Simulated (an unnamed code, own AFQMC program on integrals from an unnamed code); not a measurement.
## Where AFQMC and coupled cluster stand for TaCH$_{3}$F$_{2}$, singlet

```yaml
atoms:
  - { symbol: C, position_ang: [-0.9786, -0.1183, 0.6246] }
  - { symbol: Ta, position_ang: [0.6488, -0.4808, -0.6523] }
  - { symbol: F, position_ang: [2.1521, -1.1971, 0.1690] }
  - { symbol: F, position_ang: [0.4033, 0.0324, -2.4197] }
  - { symbol: H, position_ang: [-1.5643, -1.0622, 0.6173] }
  - { symbol: H, position_ang: [-0.6571, 0.0935, 1.6585] }
  - { symbol: H, position_ang: [-1.6221, 0.7027, 0.2660] }
```

Basis def2-SVP with its core potentials. Noble-gas cores (and the filled d shells of Ga–Kr and In–Xe) are frozen. The unnamed code and our own AFQMC program on the same integrals; the CISD trial comes from CCSD amplitudes, and released means the phaseless constraint is let go. Uncertainties: one standard error, sampling alone. No spin–orbit coupling. The metal's outer-core s and p shells are frozen, which shifts wave-function levels against functionals.

Determinant: RHF, the one that the program's search chose, which needn't be the lowest solution. The geometry is a PBE0/def2-SVP stationary point of this or a neighbouring charge and spin state.

No full CI on the walks' own integrals is used here. The released AFQMC energy serves as the reference, which it does only where one determinant dominates, the energy is flat over the last release times and near the phaseless one (40 meV or 2 meV an electron, half that with transition metals). On small molecules, where full CI could be run and the noise was under 10 meV, such values lay within 10 meV of it in 19 cases of 20, a flattering rate, since the rule was set on those same cases; what remains of the bias isn't in the error bar.

Cautions: no spin-orbit coupling; outer-core shells of the metal frozen; higher spins were not checked; restricted determinant unstable towards unrestricted (UHF 244 meV lower, ⟨S²⟩ 0.75); the released value is read at 0.80 1/Eh with a noise of 11 meV, more than in the cases checked, later times being too noisy (meV from the phaseless value at times in 1/Eh: -9 ± 8 at 0.24, 2 ± 13 at 0.48, -6 ± 11 at 0.80, -11 ± 19 at 1.20); released reference can be 30 meV off for metals.

The T1 diagnostic is 0.0217 and the weight of the determinant in the CISD state is 0.801. The size of the correlated space is 26 electrons in 82 orbitals.

| level | correlation energy (eV) |
| --- | --- |
| MP2 | -17.5158 |
| CCSD | -18.1010 |
| CCSD(T) | -18.5948 |

Task: Estimate where phaseless AFQMC with a CISD trial lies against CCSD(T) on the same integrals.

Result: 2.55 ± 0.25 mEh below CCSD(T).

Reference: AFQMC with the constraint released, correlation energy -18.671 ± 0.011 eV.

```tsv
level	E − E(reference) (mEh)	share of correlation (%)
CCSD(T)	2.78 ± 0.42	99.59
ph-AFQMC/CISD	0.24 ± 0.49	99.97
```

Released energies are given only where the last usable release times agree within the noise; a slower fall can still hide under it.

Wall time with 7 atoms in the input: CCSD(T)/def2-SVP in the unnamed code, 3.7 s on one NVIDIA H100 GPU, with one thread of AMD EPYC 7R13 (Zen 3). The hosts and some GPUs were shared, so the times are rough. The unnamed code was a development build.
